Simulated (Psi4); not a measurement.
# UPBE/def2-SVPD run of CH2NSi (SMILES N#C[SiH2])

Aim: the vertical ionisation energy of CH2NSi at UPBE/def2-SVPD, from 2 runs. 

Program for the calculation: Psi4 1.11.

## Step 1: Starting point

CH2NSi has 5 atoms, charge 0, and is taken as a doublet. SMILES: `N#C[SiH2]`. The coordinates come from a PBE0-D4/def2-TZVP relaxation.

Bond lengths: N1–C2 1.155 Å, C2–Si3 1.830 Å, Si3–H4 1.480 Å, Si3–H5 1.480 Å. Angles: N1–C2–Si3 175.8°, C2–Si3–H4 109.4°, C2–Si3–H5 109.4°, H4–Si3–H5 114.2°.

## Step 2: Energy and gradient at UPBE/def2-SVPD

File ch2nsi.xyz:

```xyz
5
CH2NSi
N      1.041800    -1.219200     1.572300
C      0.565900    -0.625200     0.703900
Si    -0.092000     0.267800    -0.751900
H     -1.455400    -0.223000    -1.053700
H     -0.010400     1.726000    -0.511800
```

File job.py:

```python
import psi4

psi4.set_memory('1600 MB')
psi4.set_num_threads(1)
psi4.core.set_output_file('output.dat', False)

with open('ch2nsi.xyz') as f:
    atoms = ''.join(f.readlines()[2:])
m = psi4.geometry('0 2\n' + atoms + 'symmetry c1\nno_reorient\nno_com')

psi4.set_options({
    'reference': 'uks',
    'puream': True,
    'e_convergence': 1e-09,
    'd_convergence': 1e-08,
    'scf_type': 'pk',
    'dft_radial_points': 99,
    'dft_spherical_points': 590,
    'maxiter': 200,
})

E, wfn = psi4.gradient('pbe/def2-SVPD', return_wfn=True)
psi4.oeprop(wfn, 'WIBERG_LOWDIN_INDICES', 'QUADRUPOLE', 'MAYER_INDICES')
print('gradient / Eh bohr^-1')
print(E.np.round(6))
print(f'energy = {wfn.energy():.10f} Eh')
```

Run with:

```bash
$ python job.py
```

output.dat:

```text
[...]
  Running in c1 symmetry.
[...]
  Nuclear repulsion =   75.458273849952803
[...]
  Multiplicity = 2
[...]
  Nalpha       = 15
  Nbeta        = 14
[...]
    Number of basis functions: 80
[...]
   @UKS iter   1:  -382.82753029999924   -2.59240e-01   7.66631e-03 DIIS/ADIIS
[...]
   @UKS iter  14:  -383.06247938286407   -2.16005e-12   7.21719e-09 DIIS
[...]
   @S^2 Observed:                7.531612744E-01
[...]
    Orbital Energies [Eh]
    ---------------------
    Alpha Occupied:
       1A    -65.459780     2A    -14.013276     3A     -9.933120
       4A     -5.111435     5A     -3.528923     6A     -3.525655
       7A     -3.523539     8A     -0.831223     9A     -0.560102
      10A     -0.414109    11A     -0.365807    12A     -0.337418
      13A     -0.320112    14A     -0.318652    15A     -0.224214
    Alpha Virtual:
      16A     -0.063843    17A     -0.048388    18A     -0.017152
      19A     -0.011502    20A      0.023471    21A      0.024174
      22A      0.071442    23A      0.105606    24A      0.115566
      25A      0.118286    26A      0.145285    27A      0.171841
[...]
  @UKS Final Energy:  -383.06247938286407
   => Energetics <=
    Nuclear Repulsion Energy =             75.4582738499528034
    One-Electron Energy =                -676.5044781617822309
    Two-Electron Energy =                 251.5638188521646725
    DFT Exchange-Correlation Energy =     -33.5800939231992714
    Empirical Dispersion Energy =           0.0000000000000000
    VV10 Nonlocal Energy =                  0.0000000000000000
    Total Energy =                       -383.0624793828640691
[...]
  -Total Gradient:
     Atom            X                  Y                   Z
    ------   -----------------  -----------------  -----------------
       1       -0.020440082328     0.025510401734    -0.037244046796
       2        0.018093654777    -0.022597580228     0.032945256260
       3       -0.002863741782     0.001307976425     0.003109576437
       4        0.005684291093     0.002046512639     0.001756973091
       5       -0.000474207117    -0.006267078629    -0.000568399072
[...]
 Multipole Moments:
 ------------------------------------------------------------------------------------
     Multipole            Electronic (a.u.)      Nuclear  (a.u.)        Total (a.u.)
 ------------------------------------------------------------------------------------
 L = 1.  Multiply by 2.5417464519 to convert [e a0] to [Debye]
 Dipole X            :        -15.5251496           14.9934650           -0.5316846
 Dipole Y            :         13.9715883          -13.2911997            0.6803885
 Dipole Z            :         -6.9573564            5.9288267           -1.0285296
 Magnitude           :                                                    1.3429409
 L = 2.  Multiply by 1.3450342976 to convert [e a0^2] to [Debye ang]
 Quadrupole XX       :        -61.7215721           41.9802985          -19.7412736
 Quadrupole XY       :         40.9125488          -39.4683534            1.4441954
[...]
```

Standard output:

```text
Memory set to   1.490 GiB by Python driver.
  Threads set to 1 by Python driver.
gradient / Eh bohr^-1
[[-0.02044   0.02551  -0.037244]
 [ 0.018094 -0.022598  0.032945]
 [-0.002864  0.001308  0.00311 ]
 [ 0.005684  0.002047  0.001757]
 [-0.000474 -0.006267 -0.000568]]
energy = -383.0624793829 Eh
```

It took 17 s on 1 thread of Intel Xeon 6975P-C (Granite Rapids), shared host; peak memory 0.87 GiB.

## Step 3: The singlet cation: a single-point energy at PBE/def2-SVPD

File calc.in:

```
memory 1600 MB

molecule system {
  1 1
  N      1.96871668    -2.30395409     2.97121639
  C      1.06939601    -1.18145677     1.33017822
  Si    -0.17385480     0.50606866    -1.42088507
  H     -2.75030740    -0.42140893    -1.99120442
  H     -0.01965315     3.26166729    -0.96716183
  units bohr
  symmetry c1
}

set {
  basis def2-SVPD
  puream true
  e_convergence 1e-09
  d_convergence 1e-08
  scf_type pk
  dft_radial_points 99
  dft_spherical_points 590
}

e_tot, wfn = energy('pbe', return_wfn=True)
oeprop(wfn, 'MULLIKEN_CHARGES', 'WIBERG_LOWDIN_INDICES', 'MAYER_INDICES')
```

Run with:

```bash
$ psi4 -n 1 calc.in calc.out
```

calc.out:

```text
[...]
  Running in c1 symmetry.
[...]
  Nuclear repulsion =   75.458273848250684
[...]
  Multiplicity = 1
[...]
  Nalpha       = 14
  Nbeta        = 14
[...]
    Number of basis functions: 80
[...]
   @RKS iter   1:  -382.54046443151418    2.78267e-02   6.59162e-03 DIIS/ADIIS
[...]
   @RKS iter  13:  -382.71706995847376   -6.25278e-13   1.31881e-09 DIIS
[...]
    Orbital Energies [Eh]
    ---------------------
    Doubly Occupied:
       1A    -65.774160     2A    -14.259652     3A    -10.169938
       4A     -5.419308     5A     -3.841207     6A     -3.831301
       7A     -3.828757     8A     -1.066094     9A     -0.813269
      10A     -0.661434    11A     -0.610728    12A     -0.566323
      13A     -0.547478    14A     -0.538678
[...]
  @RKS Final Energy:  -382.71706995847376
   => Energetics <=
    Nuclear Repulsion Energy =             75.4582738482506841
    One-Electron Energy =                -668.8144459235393242
    Two-Electron Energy =                 243.9144326091958987
    DFT Exchange-Correlation Energy =     -33.2753304923810020
    Empirical Dispersion Energy =           0.0000000000000000
    VV10 Nonlocal Energy =                  0.0000000000000000
    Total Energy =                       -382.7170699584737577
[...]
 Multipole Moments:
 ------------------------------------------------------------------------------------
     Multipole            Electronic (a.u.)      Nuclear  (a.u.)        Total (a.u.)
 ------------------------------------------------------------------------------------
 L = 1.  Multiply by 2.5417464519 to convert [e a0] to [Debye]
 Dipole X            :          1.2190194           -1.9652287           -0.7462092
 Dipole Y            :         -0.8184975            1.9449222            1.1264248
 Dipole Z            :         -0.3060833           -1.7540713           -2.0601545
 Magnitude           :                                                    2.4637162
[...]
  Mulliken Charges: (a.u.)
   Center  Symbol    Alpha    Beta     Spin     Total
       1     N     3.43792  3.43792  0.00000  0.12415
       2     C     2.97117  2.97117  0.00000  0.05767
       3    SI     6.84593  6.84593  0.00000  0.30815
       4     H     0.37250  0.37250  0.00000  0.25501
       5     H     0.37249  0.37249  0.00000  0.25503
   Total alpha = 14.00000, Total beta = 14.00000, Total charge =  1.00000
  Mayer Bond Indices:
[...]
```

Wall time 9.3 s (1 thread of Intel Xeon 6975P-C (Granite Rapids), shared host); peak memory 0.87 GiB.

## Step 4: Outcome

Level: UPBE/def2-SVPD.

| quantity | value |
| --- | --- |
| doublet CH2NSi: total energy | -383.06248 Eh |
| doublet CH2NSi: dipole moment | 3.41 D |
| doublet CH2NSi: HOMO energy (highest over α and β) | -6.10 eV |
| doublet CH2NSi: LUMO energy (lowest over α and β) | -4.45 eV |
| doublet CH2NSi: ⟨S²⟩ | 0.753 |
| doublet CH2NSi: largest force on an atom | 2.548 eV/Å |
| singlet cation: total energy | -382.71707 Eh |
| singlet cation: HOMO energy | -14.66 eV |
| singlet cation: LUMO energy | -12.51 eV |
| singlet cation: HOMO–LUMO gap | 2.15 eV |
| vertical ionisation energy (to the singlet cation) | 9.399 eV |

In words: Removing an electron at fixed nuclei costs 9.40 eV (907 kJ/mol). The largest force (doublet CH2NSi) is 2.55 eV/Å: the shape isn't a stationary point for this species at this level. Only the singlet of the ionised species was computed; a triplet could lie lower.
